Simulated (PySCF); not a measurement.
Choosing a molecule for a target property.

All species are isolated and taken at one optimised geometry, non-relativistic unless stated; the electronic structure was computed with PySCF and density fitting.

The conformers computed, where there is a choice (atom-mapped SMILES and torsion angles):
- `[CH3:1][C:2]([CH3:3])([CH3:4])[C:5](=[O:6])[Cl:7]`: C1–C2–C5–O6 2°
- `[CH2:1]1[CH2:2][CH:3]([N:4]2[CH2:5][CH2:6]2)[CH2:7]1`: C2–C3–N4–C5 93°
- `[CH2:1]=[CH:2][CH2:3][c:4]1[cH:5][n:6][s:7][cH:8]1`: C1–C2–C3–C4 119°, C2–C3–C4–C5 -54°
- `[CH3:1][C:2](=[S:3])[B:4]1[O:5][CH2:6][CH2:7][O:8]1`: C1–C2–B4–O5 -15°
- `[CH3:1][CH2:2][CH2:3][CH2:4][C:5](=[O:6])[Cl:7]`: C1–C2–C3–C4 179°, C2–C3–C4–C5 180°, C3–C4–C5–O6 -1°

The conformers of `C#[C][Ge@@H]1[CH2]CC[C@@H](C)[CH2]1` and `C[C+]1CCCCC1` aren't listed.

Problem. Wanted: lowest triplet excitation (Tamm–Dancoff) above 5 eV (TDA CAM-B3LYP/def2-SVPD) and smallest rotational constant below 6 GHz (PBE0-D3(BJ)/def2-SVP), at PBE0-D3(BJ)/def2-SVP geometries. Which candidate meets both?
A. `C#CF` (C2HF)
B. `CC(C)(C)C(=O)Cl` (C5H9ClO)
C. `C1=C[O][AlH2-][O+]=C1` (C3H5AlO2)
D. `C1CC(N2CC2)C1` (C6H11N)
E. `BC(B)C#C` (C3H6B2)

Solution. D. Computed values:
```
                         species  lowest triplet excitation (Tamm–Dancoff)  smallest rotational constant
C1=C[O][AlH2-][O+]=C1 (C3H5AlO2)                                   2.88 eV                     2.006 GHz
               BC(B)C#C (C3H6B2)                                   4.30 eV                     2.860 GHz
       CC(C)(C)C(=O)Cl (C5H9ClO)                                   4.61 eV                     1.439 GHz
                     C#CF (C2HF)                                   5.82 eV                     9.716 GHz
          C1CC(N2CC2)C1 (C6H11N)                                   6.65 eV                     1.520 GHz
```

Problem. Wanted: dipole moment between 0.4 D and 2 D (CAM-B3LYP/def2-SVPD) and HOMO energy above -9 eV (CAM-B3LYP/def2-SVPD), at PBE0-D3(BJ)/def2-SVP geometries. Which candidate meets both?
A. `C1CC(N2CC2)C1` (C6H11N)
B. `C#CF` (C2HF)
C. `c1nscc1CC=C` (C6H7NS)
D. `CC(=S)B1OCCO1` (C4H7BO2S)
E. `FB(F)F` (BF3)

Solution. A. Computed values:
```
                 species  dipole moment  HOMO energy
            FB(F)F (BF3)         0.00 D    -13.98 eV
             C#CF (C2HF)         0.71 D     -9.74 eV
  C1CC(N2CC2)C1 (C6H11N)         1.11 D     -8.15 eV
    c1nscc1CC=C (C6H7NS)         2.80 D     -8.49 eV
CC(=S)B1OCCO1 (C4H7BO2S)         4.01 D     -7.54 eV
```

Problem. Wanted: lowest singlet excitation between 4.5 eV and 5 eV (TDDFT CAM-B3LYP/def2-SVPD) and vertical ionisation energy above 10.2 eV (ΔSCF CAM-B3LYP/def2-SVPD), at PBE0-D3(BJ)/def2-SVP geometries. Which candidate meets both?
A. `C1CC(N2CC2)C1` (C6H11N)
B. `C#[C][Ge@@H]1[CH2]CC[C@@H](C)[CH2]1` (C8H14Ge)
C. `C#CF` (C2HF)
D. `C[C+]1CCCCC1` ([C7H13]+)
E. `CC(C)(C)C(=O)Cl` (C5H9ClO)
F. `C1=C[O][AlH2-][O+]=C1` (C3H5AlO2)
G. `BC(B)C#C` (C3H6B2)

Solution. D. Computed values:
| species | lowest singlet excitation | vertical ionisation energy |
| --- | --- | --- |
| C1=C[O][AlH2-][O+]=C1 (C3H5AlO2) | 4.33 eV | 9.50 eV |
| BC(B)C#C (C3H6B2) | 4.62 eV | 9.87 eV |
| C[C+]1CCCCC1 ([C7H13]+) | 4.80 eV | 15.87 eV |
| CC(C)(C)C(=O)Cl (C5H9ClO) | 5.13 eV | 10.63 eV |
| C#[C][Ge@@H]1[CH2]CC[C@@H](C)[CH2]1 (C8H14Ge) | 6.10 eV | 9.29 eV |
| C1CC(N2CC2)C1 (C6H11N) | 6.88 eV | 8.89 eV |
| C#CF (C2HF) | 7.10 eV | 11.31 eV |

Problem. Wanted: static isotropic polarisability below 20 au (CAM-B3LYP/def2-SVPD) and electronic spatial extent ⟨r²⟩ about the centre of nuclear charge below 300 bohr² (CAM-B3LYP/def2-SVPD), at PBE0-D3(BJ)/def2-SVP geometries. Which candidate meets both?
A. `C1=C[O][AlH2-][O+]=C1` (C3H5AlO2)
B. `CCCCC(=O)Cl` (C5H9ClO)
C. `C=CCC1=CSN=C1` (C6H7NS)
D. `C(Cl)(C(C)(C)C)=O` (C5H9ClO)
E. `FB(F)F` (BF3)
F. `C#CF` (C2HF)
G. `BC(B)C#C` (C3H6B2)

Solution. E. Computed values:
```
                         species  static isotropic polarisability  electronic spatial extent ⟨r²⟩ about the centre of nuclear charge
                    FB(F)F (BF3)                          15.8 au                                                          212 bohr²
                     C#CF (C2HF)                          23.1 au                                                          136 bohr²
               BC(B)C#C (C3H6B2)                          63.1 au                                                          458 bohr²
C1=C[O][AlH2-][O+]=C1 (C3H5AlO2)                          68.5 au                                                          614 bohr²
     C(Cl)(C(C)(C)C)=O (C5H9ClO)                          77.7 au                                                          943 bohr²
           CCCCC(=O)Cl (C5H9ClO)                          79.8 au                                                         1548 bohr²
          C=CCC1=CSN=C1 (C6H7NS)                          94.4 au                                                         1343 bohr²
```

Wall-clock times: PBE0-D3(BJ)/def2-SVP geometry optimisation (5 runs, 4 to 18 atoms), 8.9 to 89 s each; TDDFT CAM-B3LYP/def2-SVPD (11 runs, 4 to 23 atoms), 4.4 s to 12 min each. They ran on one thread of various AMD EPYC, Arm Neoverse and Intel Xeon processors (where recorded). Each time covers all that its run computed. Some hosts were shared, so the times are rough.
